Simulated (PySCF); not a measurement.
**BHSCl (SMILES S[B]Cl): UM06-2X/STO-6G**

Aim: the energy change on altering one bond length of BHSCl at UM06-2X/STO-6G, from 2 runs. Input form: a Python script.

The results are computed with PySCF 2.14.0.

9 further runs of the same task are left out: 9 set aside as unsound or not needed.

## 1. The molecule

BHSCl: 4 atoms, total charge 0, spin state doublet. SMILES: `S[B]Cl`. The coordinates come from a PBE0-D4/def2-TZVP relaxation.

Bond lengths: S1–B2 1.766 Å, B2–Cl3 1.722 Å, S1–H4 1.344 Å. Angles: S1–B2–Cl3 124.8°, B2–S1–H4 96.3°.

## 2. The energy at UM06-2X/STO-6G

input.xyz reads:

```xyz
4

S      0.566400    -0.789100     0.531400
B     -0.299600     0.475700    -0.345800
Cl    -2.014100     0.616000    -0.427300
H      1.802900    -0.362900     0.221400
```

calc.py reads:

```python
# S[B]Cl
from pyscf import gto, dft

system = gto.M(
    atom='input.xyz',
    spin=1,
    charge=0,
    max_memory=1860,
    basis='sto-6g',
    verbose=3,
)

mf = dft.UKS(system, xc='m06-2x')
mf.grids.level = 5
mf.conv_tol = 1e-10
mf.kernel()
if not mf.converged:
    mf = mf.newton().run(mf.mo_coeff, mf.mo_occ)

energy = mf.e_tot
print('E(%s) = %.9f' % ('M06-2X', energy))
```

On the command line:

```console
$ OMP_NUM_THREADS=1 python calc.py
```

The log of the run:

```text
WARN: HOMO -0.0918550277223536 >= LUMO -0.0918550277223526

converged SCF energy = -880.705313170353  <S^2> = 0.75856496  2S+1 = 2.0085467
E(M06-2X) = -880.705313170
```

It took 9.3 s on 1 thread of Arm Neoverse V1, shared host; peak memory 0.23 GiB.

## 3. The distorted shape

job.py reads:

```python
from pyscf import gto, dft

mol = gto.M(
    atom=[
    ('S', (0.999415, -1.421522, 0.970015)),
    ('B', (-0.299600, 0.475700, -0.345800)),
    ('Cl', (-2.014100, 0.616000, -0.427300)),
    ('H', (2.235915, -0.995322, 0.660015)),
],
    spin=1,
    charge=0,
    verbose=3,
    max_memory=1860,
    basis='sto-6g',
)

myscf = dft.UKS(mol)
myscf.xc = 'm06-2x'
myscf.grids.level = 5
myscf.conv_tol = 1e-10
myscf.kernel()
if not myscf.converged:
    myscf = myscf.newton().run(myscf.mo_coeff, myscf.mo_occ)

e_tot = myscf.e_tot
print(f'total energy: {e_tot:.8f} hartree')
```

On the command line:

```console
$ OMP_NUM_THREADS=1 python job.py
```

The log of the run:

```text
WARN: HOMO -0.176075390603797 >= LUMO -0.176075390603799

converged SCF energy = -880.564153601011  <S^2> = 0.83240304  2S+1 = 2.080772
total energy: -880.56415360 hartree
```

Wall time 11 s (1 thread of Arm Neoverse V1, shared host); peak memory 0.23 GiB.

## 4. Results

Level: UM06-2X/STO-6G.

| quantity | value |
| --- | --- |
| first shape: total energy | -880.70531 Eh |
| first shape: dipole moment | 2.50 D |
| first shape: HOMO energy (highest over α and β) | -4.76 eV |
| first shape: LUMO energy (lowest over α and β) | 2.64 eV |
| first shape: ⟨S²⟩ | 0.759 |
| distorted shape: total energy | -880.56415 Eh |
| distorted shape: dipole moment | 1.06 D |
| distorted shape: HOMO energy (highest over α and β) | -4.55 eV |
| distorted shape: LUMO energy (lowest over α and β) | 0.88 eV |
| distorted shape: ⟨S²⟩ | 0.832 |
| energy change with the S1–B2 bond stretched from 1.766 to 2.649 Å | 3.841 eV |

With the S1–B2 bond stretched from 1.766 to 2.649 Å the energy rises by 3.84 eV (371 kJ/mol). The first shape isn't relaxed at this level, so the change isn't measured from a minimum. The minimal basis adds a large error of its own. Mulliken charges (first shape) run from -0.20 on Cl3 to +0.12 on S1; they depend strongly on the basis.
